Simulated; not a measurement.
The gradient vanishes at this geometry of ethylene (point group D2h).

```xyz
6

C     -0.6601    -0.0403    -0.0044
C      0.6601     0.0402     0.0045
H     -1.2835     0.8337     0.1378
H     -1.1708    -0.9834    -0.1545
H      1.2835    -0.8337    -0.1379
H      1.1707     0.9833     0.1544
```
Charge 0, spin multiplicity 1.

Question: A frequency calculation with r2SCANh/def2-TZVP, unrestricted follows. What does it show?

Answer: Minimum. Harmonic wavenumbers (cm⁻¹): 837, 982, 984, 1085, 1252, 1391, 1480, 1703, 3150, 3164, 3225, 3255. No other multiplicity that converged ends lower. At this point <S²> = 0.00.
